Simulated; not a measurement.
fcc Pt, treated with HSE06 (plane waves, PAW).

Bulk and slab geometries are taken from r²SCAN and not relaxed again under HSE06. An unreconstructed slab of the (100) face has 6 atoms, two equal faces of 7.769 Å² each and an energy of -75148.7835 eV. A bulk cell of 2 atoms with the same orientation and in-plane k mesh has -25050.2221 eV. Energies are extrapolated to zero smearing.

Settings: plane-wave cutoff 500 eV, 10×10×1 k mesh (along the axes of the cell as run), Fermi–Dirac smearing 0.1 eV, scalar-relativistic PAW data made under PBE.

Worked out: γ = (E_slab − N E_bulk per atom)/2A = [-75148.7835 − 6 × (-25050.2221/2)]/(2 × 7.769) = 0.1212 eV/Å². With 16.022 J/m² per eV/Å² this is 1.94 J/m², or 0.94 eV per surface cell and face.

Note: exact exchange on metals is sensitive to the k mesh and can open a false gap; the run warned that its exchange threshold was loose for the stress.
